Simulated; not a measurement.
Input:

Input:
```yaml
crystal:
  periodic: [false, false, false]
  atoms:
    - {symbol: C, position_ang: [-0.00681488, -0.00486996, -0.53053233]}
    - {symbol: N, position_ang: [-0.00705463, -0.02402830, 0.57128566]}
basis:
  gaussian:
    orbitals: def2-TZVP
hamiltonian:
  xc: b3lyp
  dispersion: d3bj
total_charge: 1
relax: {f_tol: 0.002, max_steps: 150}
```

### Question
Which total energy does the run end on?

### Answer
-92.19279 Eh (B3LYP-D3(BJ)/def2-TZVP). The basis has 62 functions.
